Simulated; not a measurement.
## How far a parabola holds: energy against volume of rock-salt CsF

Rock-salt CsF, treated with PBE (PAW). Run with plane-wave cutoff 520 eV, 10×10×10 k mesh, Fermi–Dirac smearing 0.01 eV, scalar-relativistic PAW data made under PBE. The cell has no free parameter but its volume, all volumes share cutoff and mesh, and the runs aren't spin-polarised. Energies are free energies at the run's smearing, counted from the lowest row; static lattice.

| V (Å³/atom) | E (meV/atom) |
|---|---|
| 26.901 | ? |
| 27.474 | 3.26 |
| 28.046 | 0.79 |
| 28.619 | 0.00 |
| 29.191 | 0.70 |
| 29.763 | 2.72 |

Fit E against V with a parabola, and predict the withheld value at V = 26.901.

With u = V - 28.6, the rows have u = -1.1260, -0.5540, 0.0190, 0.5910, 1.1630. Least squares gives E = 0.002 - 0.2889·u + 2.2840·u². Residuals (row less fit): 0.037, -0.073, 0.003, 0.071, -0.035; standard error 0.081 (degrees of freedom: 2). The fitted curve has its minimum at V = 28.7, where E = -0.01. Its curvature is d²E/dV² = 2 × 2.2840 meV/Å⁶, so B = V0·d²E/dV² × 0.1602 = 21.0 GPa. At the withheld row, u = -1.6990, so E = 0.002 - 0.2889 × (-1.6990) + 2.2840 × (-1.6990)² = 7.086 meV/atom. The calculation gives 7.64 meV/atom, 0.554 meV/atom above the prediction (7.3 % of the range of E in the table). The row lies outside the fitted rows, so this is an extrapolation. From the scatter of the fitted rows alone, a prediction at this place has a standard error of 0.191 meV/atom, so the miss is 2.9 times that.

The residuals are curvature that a parabola lacks, not noise. A solid that stiffens under compression and softens on expansion lies above the parabola at the compressed end and under it at the expanded end, as this row does. A third-order Birch-Murnaghan fit to the whole scan has B0 = 20.8 GPa. Only scans are tabulated whose curvature falls smoothly with volume, and where the parabola meets the shown rows within 5 % of their range and misses the end by 0.1 meV or more.

Spin–orbit coupling is not included.

The program is a first-principles code.
